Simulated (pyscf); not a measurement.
PySCF, gas phase, ωB97X-D3(BJ)/def2-SVP geometries. MP2 and CC: frozen core, UHF for open shells. ΔMP2 is the change of the MP2 total energy from the triple- to the quadruple-zeta basis.

Problem. PBE/def2-TZVP puts the barrier of `[BH2][CH3]` + `[CH2]=[CH2]` → `[BH2][CH2][CH2][CH3]` (addition across a multiple bond or ene-type step; singlet surface; C–H broken, C–C, C–H formed) at 65.2 kcal/mol and the reaction energy at -23.5 kcal/mol, from the separated reactants. What do B3LYP-D3(BJ)/def2-TZVP, ωB97M-D3(BJ)/def2-TZVP, CCSD(T)/def2-TZVPP + ΔMP2(QZVPP) give on the same structures?

Solution. B3LYP-D3(BJ): ΔE‡ = 74.1 kcal/mol, ΔE = -22.1 kcal/mol; ωB97M-D3(BJ): ΔE‡ = 78.0 kcal/mol, ΔE = -24.1 kcal/mol; CCSD(T): ΔE‡ = 78.3 kcal/mol, ΔE = -23.5 kcal/mol. PBE's barrier lies under all of them, by 8.9 to 13.1 kcal/mol. Its reaction energy lies among theirs. Low barriers are usual for a GGA, whose delocalisation error favours stretched bonds. On the product side the descent ends in a point that may be a rotor saddle (no frequency run), 2.7 kcal/mol over the lowest minimum found and 103.7 kcal/mol under the saddle at ωB97X-D3(BJ)/def2-TZVP. At the saddle there is also a short C–H contact that neither side keeps. H₂B–CH₂–CH₂–CH₃ lies 12.7 kcal/mol over its isomer H₃C–BH–CH₂–CH₃ (electronic energy, ωB97M-D3(BJ)/def2-TZVP). One saddle was located; it need not be the lowest between these sides. The CCSD(T) − MP2 part came from the unnamed code, without density fitting, on the same reference.
